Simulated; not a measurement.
Input (RI-MP2/aug-cc-pVQZ):
A basis named .json is the Basis Set Exchange file of that set.

Input:
```yaml
crystal:
  periodic: [false, false, false]
  atoms:
    - {symbol: C, position_ang: [-0.00000000, -0.00000000, 0.00000000]}
    - {symbol: C, position_ang: [-0.00517784, -0.00003491, 1.30012584]}
    - {symbol: C, position_ang: [0.00517784, 0.00003491, -1.30012584]}
    - {symbol: H, position_ang: [-0.01084802, 0.92621741, 1.86315371]}
    - {symbol: H, position_ang: [-0.00399217, -0.92631746, 1.86313127]}
    - {symbol: H, position_ang: [0.93368018, 0.00347788, -1.85945350]}
    - {symbol: H, position_ang: [-0.91884000, -0.00337783, -1.86683148]}
basis:
  gaussian:
    orbitals: aug-cc-pVQZ
    fitting: {mean_field: def2-universal-jkfit, correlation: aug-cc-pVQZ-RIFIT.json}
total_charge: 1
magnetization: {spin_polarized: true, initial_magnetization: 1}
correlation: {method: mp2, electrons: outside_noble_gas}
```

Output:

```
Functional definition: HF
integrals: 0.58 GiB planned
297 factors; integrals over basis functions are off by at most 3.7e0 eV
mean field: 1.45 GiB planned
mean field evaluation 1: about -3141.6237 eV, gradient 2.5e1 eV
mean field evaluation 2: about -3144.8149 eV, gradient 8.8e0 eV
mean field evaluation 4: about -3145.3996 eV, gradient 1.2e0 eV
mean field evaluation 8: about -3145.4533 eV, gradient 3.5e-2 eV
mean field evaluation 16: about -3143.1390 eV, gradient 9.4e0 eV
mean field evaluation 32: about -3145.4535 eV, gradient 3.6e-4 eV
mean field -3145.45350925 eV, -115.5932844000 hartree, gradient 6.1e-6 eV, S^2 0.808882; 6 other end points of the search recorded, 0 dependent functions left out
3 core orbitals not correlated
824 factors; their error is unknown
reference -3145.45350925 eV, -115.5932844000 hartree; 8, 7 occupied and 413, 414 virtual orbitals, 824 factors
second order -12.05884693 eV of doubles, -0.00000000 eV of singles
Total energy: -3157.51235618 eV, -116.0364388509 hartree
```

This state (charge 1, doublet) is run at the relaxed geometry of the species with charge 0 and multiplicity 1.
